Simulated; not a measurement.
Calculated with an electronic-structure code (gas phase, PBE0-D4/def2-TZVP geometries, no zero-point term in ΔE). CBS: MP2 limit from def2 TZ/QZ plus the TZ coupled-cluster correction, frozen cores. Functionals use def2-TZVPP. One conformer a species, not always the lowest.

`C=CNCF` → `CC(F)C=N`  (isomerisation)

```json
{"species": "`C=CNCF`", "r2SCAN-D4 energy (Eh)": "-272.46690"}
{"species": "`CC(F)C=N`", "r2SCAN-D4 energy (Eh)": "-272.47201"}
```

Problem. Work out ΔE.

Solution. ΔE = (-272.47201) − (-272.46690) = -0.00511 Eh = -3.2 kcal/mol. CCSD(T)/CBS gives -4.6 kcal/mol.

Largest T1 diagnostic among the species: 0.012.

Wall times of runs on species here: CCSD(T)/def2-TZVPP single point (2 runs), 1.9 to 2.6 min each. They ran on 4 threads of Arm Neoverse V1 or Arm Neoverse V2. Shared hosts; development build.
